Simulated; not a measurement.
We consider SnS (Pnma, No. 62), described by r²SCAN (PAW).

Numerical settings: plane-wave cutoff 560 eV, 8×8×4 k mesh (along the axes of the cell as run), Fermi–Dirac smearing 0.01 eV, scalar-relativistic PAW data made under PBE.

Energies at three volumes about the minimum:

| V (Å³/atom) | E − E_lowest (meV/atom) |
|---|---|
| 25.016 | 0.79 |
| 25.526 | 0.00 |
| 26.037 | 0.66 |

Fit a parabola by hand: where is the minimum, and what is the bulk modulus?

Slopes: (0.00 − 0.79)/(25.526 − 25.016) = -1.549 and (0.66 − 0.00)/(26.037 − 25.526) = 1.292 meV/Å³. Curvature E″ = 2 × (1.292 − (-1.549))/(26.037 − 25.016) = 5.565 meV/Å⁶. From the middle of the first interval, the slope vanishes at V0 = 25.2710 − (-1.549)/5.565 = 25.549 Å³/atom. B = V0 E″ = 25.549 × 5.565 meV/Å³ × 0.1602 GPa per meV/Å³ = 22.8 GPa. The full Birch–Murnaghan fit to all volumes gives V0 = 25.530 Å³/atom and B0 = 22.5 GPa.

Shape and atoms are relaxed at each volume.

Note: the relaxation could not lower the start's symmetry, so the cell can be a saddle point above a distorted one; the volume lies 5 % above that of the published cell.

The program is a quantum-chemistry and plane-wave code.
